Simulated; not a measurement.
# AlSiH₃+ (quartet): trial inputs and their diagnosis

2 inputs are run for AlSiH₃+ (quartet) as typed; the log has to tell whether the result can be used and what must change.

Computed with an electronic-structure code, Gaussian basis. Level: the settings change from run to run.

32 further runs of the same task are left out: 6 for a known fault of the program, 11 that didn't finish, 15 set aside as unsound or not needed.

## (1) The system

The geometry is a PBE0/def2-TZVP stationary point (not a proven minimum) of the parent state, kept for this charge and spin.

5 atoms, charge 1, spin multiplicity 4.

Atoms are counted from 1 here; the program's logs count them from 0.

Bond lengths: Si1–Al2 2.389 Å, Si1–H3 1.498 Å, Al2–H4 1.587 Å, Al2–H5 1.583 Å. Angles: Al2–Si1–H3 124.9°, Si1–Al2–H4 119.4°, Si1–Al2–H5 117.5°, H4–Al2–H5 123.1°.

## (2) Try 1

in.yaml reads:

```yaml
crystal:
  periodic: [false, false, false]
  atoms:
    - {symbol: Si, position_ang: [0.000000, -0.088069, 1.200716]}
    - {symbol: Al, position_ang: [0.000000, 0.045214, -1.184371]}
    - {symbol: H, position_ang: [0.000000, 1.090439, 2.125646]}
    - {symbol: H, position_ang: [0.000000, 1.468638, -1.885604]}
    - {symbol: H, position_ang: [0.000000, -1.315430, -1.992670]}
basis:
  gaussian: {orbitals: 6-31G}
total_charge: 1
correlation: {method: fic_mrcisd_q, electrons: all, active_space: {window: {electrons: 5, orbitals: 5}}}
magnetization: {spin_polarized: true, initial_magnetization: 3}
```

Launch:

```
dft run in.yaml --threads 1 --pin off --events-out ev --progress --plain --max-ram 2393MiB
```

The program printed:

```text
Error: invalid value for `correlation.active_space`: it starts from restricted Hartree–Fock orbitals; set hamiltonian.xc: hf without magnetization.spin_polarized
```

Wall time 0.03 s (1 thread of Arm Neoverse N1, shared host).

What is wrong: The run was refused. An active space is asked on unrestricted orbitals. Fix: drop spin_polarized: true.

## (3) Try 2

in.yaml reads:

```yaml
crystal:
  periodic: [false, false, false]
  atoms:
    - {symbol: Si, position_ang: [0.000000, -0.088069, 1.200716]}
    - {symbol: Al, position_ang: [0.000000, 0.045214, -1.184371]}
    - {symbol: H, position_ang: [0.000000, 1.090439, 2.125646]}
    - {symbol: H, position_ang: [0.000000, 1.468638, -1.885604]}
    - {symbol: H, position_ang: [0.000000, -1.315430, -1.992670]}
basis:
  gaussian: {orbitals: STO-3G}
total_charge: 1
magnetization: {spin_polarized: false, initial_magnetization: 3}
correlation: {method: full_ci, electrons: outside_noble_gas}
```

Same command.

The program printed:

```text
Error: YAML parse error: error: line 13 column 23: unknown variant `full_ci`, expected one of mp2, rpa, ccsd, ccsd_t, bccd, bccd_t, ccsdt, ccsdt_q, ccsdt_q_b, ccsdtq, fci, sc_nevpt2, fic_nevpt4_sd, fic_mrcisd_q, fic_mrcisd_q_relaxed
  --> <input>:13:23
   |
11 | total_charge: 1
12 | magnetization: {spin_polarized: false, initial_magnetization: 3}
13 | correlation: {method: full_ci, electrons: outside_noble_gas}
   |                       ^ unknown variant `full_ci`, expected one of mp2, rpa, ccsd, ccsd_t, bccd, bccd_t, ccsdt, ccsdt_q, ccsdt_q_b, ccsdtq, fci, sc_nevpt2, fic_nevpt4_sd, fic_mrcisd_q, fic_mrcisd_q_relaxed
```

It took 0.03 s on 1 thread of Arm Neoverse N1, shared host.

**Diagnosis.** The run was refused. The method's name isn't one that the program knows. To mend it, name one from the list in the message.

## (4) Summary

```csv
try,level,ended,cause,time
1,"MRCISD+Q(5,5)/6-31G",refused,an active space is asked on unrestricted orbitals,0.03 s
2,'full_ci'/STO-3G,refused,the method's name isn't one that the program knows,0.03 s
```

2 refused.
